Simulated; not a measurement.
input.yaml

```yaml
crystal:
  periodic: [false, false, false]
  atoms:
    - { symbol: Si, position_ang: [0.0, 0.0, 0.0] }
    - { symbol: O, position_ang: [0.0, 0.0, 2.03] }
    - { symbol: H, position_ang: [-0.9095, -0.2814, 2.3671] }
    - { symbol: H, position_ang: [1.3768, 0.0, -0.4862] }
    - { symbol: H, position_ang: [-0.6877, 1.1914, -0.4862] }
    - { symbol: H, position_ang: [-0.6877, -1.1914, -0.4862] }
    - { symbol: "N", position_ang: [1.1065, -1.6802, 0.6685] }
    - { symbol: H, position_ang: [0.6674, -2.6449, 0.6516] }
    - { symbol: H, position_ang: [2.0989, -1.5558, 1.0196] }
    - { symbol: H, position_ang: [0.6843, -1.0392, 1.7311] }
basis:
  gaussian: { orbitals: "6-31G*" }
hamiltonian:
  xc: b3lyp
relax:
  f_tol: 0.15
  max_steps: 25
  restrain:
    - { distance: [0, 6], at: 1.82, k: 30.0 }
    - { distance: [9, 1], at: 1.01, k: 30.0 }
    - { distance: [0, 1], at: 2.88, k: 30.0 }
    - { distance: [9, 6], at: 2.26, k: 30.0 }
```

Command:

```bash
$ dft run input.yaml --threads 1 --pin off --max-ram 2048MiB --backend cpu --events-out ev --progress --plain --runs-dir out
```

Hardware: 1 thread of Arm Neoverse V1, with other jobs on the host.

Task: Roughly how long does this run take, and how much memory?

Result: 65 s, with a peak of 0.13 GiB, for 23 ionic steps.
